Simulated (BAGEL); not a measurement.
# B3LYP/cc-pVDZ (density fitting with qzvpp-jkfit) run of C2H7NO (SMILES COCN)

Aim: the energy change on altering one bond length of C2H7NO at B3LYP/cc-pVDZ (density fitting with qzvpp-jkfit), from 2 runs. 

The calculation is run with BAGEL 1.2.2.

2 further runs of the same task are left out: 1 that didn't finish, 1 set aside as unsound or not needed.

**1. Starting point**

C2H7NO: 11 atoms, total charge 0, spin state singlet. SMILES: `COCN`. The coordinates come from a PBE0-D4/def2-TZVP relaxation. This is a higher conformer, about 22 kJ/mol above the lowest found by a separate search.

Bond lengths: C1–O2 1.398 Å, O2–C3 1.406 Å, C3–N4 1.425 Å, C1–H5 1.090 Å, C1–H6 1.100 Å, C1–H7 1.100 Å, C3–H8 1.106 Å, C3–H9 1.101 Å, N4–H10 1.007 Å, N4–H11 1.009 Å. Some angles: C1–O2–C3 111.9°, O2–C3–N4 108.7°, O2–C1–H5 107.6°, O2–C1–H6 111.8°, O2–C1–H7 111.8°, O2–C3–H8 108.0°, O2–C3–H9 109.9°, N4–C3–H8 113.9°, N4–C3–H9 108.8°, C3–N4–H10 112.7°.

**2. A single-point energy at B3LYP/cc-pVDZ (density fitting with qzvpp-jkfit)**

job.json reads:

```json
{ "bagel" : [

{
  "title" : "molecule",
  "basis" : "cc-pvdz.json",
  "df_basis" : "qzvpp-jkfit",
  "angstrom" : true,
  "geometry" : [
    { "atom" : "C", "xyz" : [      -0.958000,       1.409200,      -0.033200 ] },
    { "atom" : "O", "xyz" : [      -0.853300,       0.028700,       0.163500 ] },
    { "atom" : "C", "xyz" : [       0.475900,      -0.416600,       0.053800 ] },
    { "atom" : "N", "xyz" : [       0.495100,      -1.836200,       0.181600 ] },
    { "atom" : "H", "xyz" : [      -2.012300,       1.673800,       0.046700 ] },
    { "atom" : "H", "xyz" : [      -0.394100,       1.974000,       0.724000 ] },
    { "atom" : "H", "xyz" : [      -0.591100,       1.710300,      -1.025900 ] },
    { "atom" : "H", "xyz" : [       0.882800,      -0.047200,      -0.905900 ] },
    { "atom" : "H", "xyz" : [       1.085000,       0.020900,       0.859400 ] },
    { "atom" : "H", "xyz" : [       1.325200,      -2.174200,       0.641300 ] },
    { "atom" : "H", "xyz" : [       0.370200,      -2.315800,      -0.697200 ] }
  ]
},

{ "title" : "ks", "xc_func" : "b3lyp" },

{ "title" : "print", "file" : "orbitals.molden", "orbitals" : true }

]}
```

The basis set cc-pVDZ is read from a file made from the Basis Set Exchange's data (not shown).

Launch:

```
$ BAGEL_NUM_THREADS=1 BAGEL job.json > job.out
```

The log of the run:

```text
* using 1 threads per process

  ===============================================================
  ===============================================================

  *** Geometry ***

  { "atom" : "C", "xyz" : [     -1.810358,      2.663002,     -0.062739 ] },
  { "atom" : "O", "xyz" : [     -1.612503,      0.054235,      0.308970 ] },
  { "atom" : "C", "xyz" : [      0.899321,     -0.787260,      0.101667 ] },
  { "atom" : "N", "xyz" : [      0.935603,     -3.469915,      0.343174 ] },
  { "atom" : "H", "xyz" : [     -3.802696,      3.163024,      0.088250 ] },
  { "atom" : "H", "xyz" : [     -0.744741,      3.730319,      1.368162 ] },
  { "atom" : "H", "xyz" : [     -1.117017,      3.231999,     -1.938670 ] },
  { "atom" : "H", "xyz" : [      1.668250,     -0.089195,     -1.711903 ] },
  { "atom" : "H", "xyz" : [      2.050353,      0.039495,      1.624031 ] },
  { "atom" : "H", "xyz" : [      2.504265,     -4.108643,      1.211881 ] },
  { "atom" : "H", "xyz" : [      0.699577,     -4.376228,     -1.317517 ] },

  Number of auxiliary basis functions:      430

  Since a DF basis is specified, we compute 2- and 3-index integrals:
    o Being stored without compression. Storage requirement is 0.028 GB

  Number of basis functions:       91
  Number of electrons      :       34

    * METHOD: MOLECULE                             0.31

  *** Kohn-Sham DFT ***

    * Removing 20940 points whose weight is below 1.00e-10
    * Grid points: 143026

  === Nuclear Repulsion ===
   135.0514478591

       - DIIS with orbital gradients will be used.

  === KS iteration (b3lyp / cc-pvdz.json) ===
      0       -174.93121616          0.10658136           0.74
      1       -125.30199644          0.17165438           0.68
      2       -171.92250897          0.14317490           0.71
      3       -202.65089438          0.08595403           0.66
      4       -209.31413069          0.04012530           0.51
      5       -210.26756398          0.01387992           0.76
      6       -210.37802754          0.00246428           0.71
      7       -210.37964800          0.00149567           0.74
      8       -210.38076604          0.00062307           0.55
      9       -210.38100512          0.00015023           0.42
     10       -210.38101756          0.00002993           0.54
     11       -210.38101784          0.00002002           0.71
     12       -210.38101809          0.00000212           0.73
     13       -210.38101809          0.00000108           0.72
     14       -210.38101810          0.00000011           0.73
     15       -210.38101810          0.00000007           0.72
     16       -210.38101810          0.00000002           0.64
     17       -210.38101810          0.00000001           0.73
    * SCF iteration converged.

    * Permanent dipole moment:
           (   -0.722733,    -0.145766,     0.319008) a.u.

    * METHOD: KS                                  13.36

    * METHOD: PRINT                                0.02

  ===============================================================
```

Run time: 14 s. Hardware: 1 thread of Intel Xeon 6975P-C (Granite Rapids), shared host; peak memory 0.57 GiB.

**3. The distorted shape, same level**

input.json reads:

```json
{ "bagel": [

{
  "title": "molecule",
  "basis": "cc-pvdz.json",
  "df_basis": "qzvpp-jkfit",
  "angstrom": true,
  "geometry": [
    { "atom": "C", "xyz": [      -1.041763,       2.513637,      -0.190565 ] },
    { "atom": "O", "xyz": [      -0.853300,       0.028700,       0.163500 ] },
    { "atom": "C", "xyz": [       0.475900,      -0.416600,       0.053800 ] },
    { "atom": "N", "xyz": [       0.495100,      -1.836200,       0.181600 ] },
    { "atom": "H", "xyz": [      -2.096063,       2.778237,      -0.110665 ] },
    { "atom": "H", "xyz": [      -0.477863,       3.078437,       0.566635 ] },
    { "atom": "H", "xyz": [      -0.674863,       2.814737,      -1.183265 ] },
    { "atom": "H", "xyz": [       0.882800,      -0.047200,      -0.905900 ] },
    { "atom": "H", "xyz": [       1.085000,       0.020900,       0.859400 ] },
    { "atom": "H", "xyz": [       1.325200,      -2.174200,       0.641300 ] },
    { "atom": "H", "xyz": [       0.370200,      -2.315800,      -0.697200 ] }
  ]
},

{
  "title": "ks",
  "xc_func": "b3lyp"
},

{
  "title": "print",
  "file": "orbitals.molden",
  "orbitals": true
}

]}
```

The basis set cc-pVDZ is read from a file made from the Basis Set Exchange's data (not shown).

Launch:

```
$ BAGEL_NUM_THREADS=1 BAGEL input.json > input.out
```

The log of the run:

```text
* using 1 threads per process

  ===============================================================
  ===============================================================

  *** Geometry ***

  { "atom" : "C", "xyz" : [     -1.968647,      4.750086,     -0.360116 ] },
  { "atom" : "O", "xyz" : [     -1.612503,      0.054235,      0.308970 ] },
  { "atom" : "C", "xyz" : [      0.899321,     -0.787260,      0.101667 ] },
  { "atom" : "N", "xyz" : [      0.935603,     -3.469915,      0.343174 ] },
  { "atom" : "H", "xyz" : [     -3.960985,      5.250107,     -0.209127 ] },
  { "atom" : "H", "xyz" : [     -0.903030,      5.817403,      1.070785 ] },
  { "atom" : "H", "xyz" : [     -1.275306,      5.319082,     -2.236047 ] },
  { "atom" : "H", "xyz" : [      1.668250,     -0.089195,     -1.711903 ] },
  { "atom" : "H", "xyz" : [      2.050353,      0.039495,      1.624031 ] },
  { "atom" : "H", "xyz" : [      2.504265,     -4.108643,      1.211881 ] },
  { "atom" : "H", "xyz" : [      0.699577,     -4.376228,     -1.317517 ] },

  Number of auxiliary basis functions:      430

  Since a DF basis is specified, we compute 2- and 3-index integrals:
    o Being stored without compression. Storage requirement is 0.028 GB

  Number of basis functions:       91
  Number of electrons      :       34

    * METHOD: MOLECULE                             0.23

  *** Kohn-Sham DFT ***

    * Removing 19042 points whose weight is below 1.00e-10
    * Grid points: 144924

  === Nuclear Repulsion ===
   118.3191299467

       - DIIS with orbital gradients will be used.

  === KS iteration (b3lyp / cc-pvdz.json) ===
      0       -162.16859405          0.10159115           0.58
      1        -93.08139082          0.10540639           0.55
      2       -128.45530109          0.14076553           0.58
      3       -184.47295093          0.09646796           0.49
      4       -189.97086062          0.07975851           0.50
      5       -194.28034438          0.05510032           0.49
      6       -207.83987693          0.04724352           0.46
      7       -189.51379140          0.13466328           0.51
      8       -194.34412060          0.08898944           0.58
      9       -206.62501821          0.05090280           0.47
[... 26 lines of this table left out ...]
     36       -210.23111930          0.00000008           0.59
     37       -210.23111930          0.00000003           0.72
     38       -210.23111930          0.00000004           0.74
     39       -210.23111930          0.00000001           0.75
    * SCF iteration converged.

    * Permanent dipole moment:
           (   -0.761706,    -0.640195,     0.403329) a.u.

    * METHOD: KS                                  25.07

    * METHOD: PRINT                                0.02

  ===============================================================
```

Wall time 26 s (1 thread of Intel Xeon 6975P-C (Granite Rapids), shared host); peak memory 0.58 GiB.

**4. Outcome**

Level: B3LYP/cc-pVDZ (density fitting with qzvpp-jkfit).

| quantity | value |
| --- | --- |
| first shape: total energy | -210.38102 Eh |
| first shape: dipole moment | 2.04 D |
| first shape: HOMO energy | -6.46 eV |
| first shape: LUMO energy | 1.52 eV |
| first shape: HOMO–LUMO gap | 7.98 eV |
| distorted shape: total energy | -210.23112 Eh |
| distorted shape: dipole moment | 2.73 D |
| distorted shape: HOMO energy | -6.04 eV |
| distorted shape: LUMO energy | -3.57 eV |
| distorted shape: HOMO–LUMO gap | 2.47 eV |
| energy change with the C1–O2 bond stretched from 1.398 to 2.517 Å | 4.079 eV |

What this shows: One bond (distorted shape) is far stretched, which a spin-restricted single reference describes badly; a broken-symmetry solution may lie lower. With the C1–O2 bond stretched from 1.398 to 2.517 Å the energy rises by 4.08 eV (94 kcal/mol). The first shape isn't relaxed at this level, so the change isn't measured from a minimum. A restricted reference can't describe the breaking bond well at this length.
